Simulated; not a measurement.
Geometry (Å), basis aug-cc-pVQZ:
```xyz
4

C     -0.62771     0.13747    -0.11721
C      0.57033    -0.02366     0.31751
H     -1.11373    -0.16847    -1.06751
H      1.45799    -0.51435    -0.13434
```

Output of a run of the program:

```
WARN dft: RAYON_NUM_THREADS=1 ignored (pool sized by the plan → 1); use --threads N
Functional definition: HF
integrals: 0.07 GiB planned
644 factors; their error is unknown
mean field: 0.84 GiB planned
mean field evaluation 1: about -2087.7734 eV, gradient 1.1e1 eV
mean field evaluation 2: about -2088.7502 eV, gradient 3.7e0 eV
mean field evaluation 4: about -2088.9607 eV, gradient 6.5e-1 eV
mean field evaluation 8: about -2088.9785 eV, gradient 7.7e-2 eV
mean field evaluation 16: about -2088.9887 eV, gradient 7.6e-5 eV
mean field evaluation 32: about -2087.9638 eV, gradient 4.5e0 eV
mean field evaluation 64: about -2087.5608 eV, gradient 4.4e-1 eV
mean field evaluation 96: about -2088.1654 eV, gradient 1.0e0 eV
mean field evaluation 128: about -2089.1490 eV, gradient 3.6e-2 eV
mean field evaluation 160: about -2087.6573 eV, gradient 4.8e0 eV
mean field evaluation 192: about -2088.9665 eV, gradient 2.7e-1 eV
mean field evaluation 224: about -2080.0248 eV, gradient 5.1e0 eV
integrals: 0.61 GiB planned
a density is far from that of the atoms, so the factors are made again for it
1545 factors; integrals over basis functions are off by at most 6.1e-4 eV
mean field: 1.02 GiB planned
mean field -2089.14993389 eV, -76.7748439938 hartree, gradient 7.5e-6 eV, S^2 1.705461; 0 other end points of the search recorded, 0 dependent functions left out
reference -2089.14993389 eV, -76.7748439938 hartree; 8, 7 occupied and 244, 245 virtual orbitals, 1545 factors
Total energy: -2089.14993389 eV, -76.7748439938 hartree
```

### Question
Write an input that produces this run.

### Answer
One answer among several that fit: 
Input:
```yaml
crystal:
  periodic: [false, false, false]
  atoms:
    - {symbol: C, position_ang: [-0.62771000, 0.13746760, -0.11720572]}
    - {symbol: C, position_ang: [0.57033210, -0.02366363, 0.31751486]}
    - {symbol: H, position_ang: [-1.11372761, -0.16846940, -1.06751401]}
    - {symbol: H, position_ang: [1.45799498, -0.51435441, -0.13434084]}
basis:
  gaussian:
    orbitals: aug-cc-pVQZ
hamiltonian:
  xc: hf
total_charge: -1
magnetization: {spin_polarized: true, initial_magnetization: 1}
```

The determinant is spin-contaminated: <S^2> is 1.71 against 0.75 for a pure state.
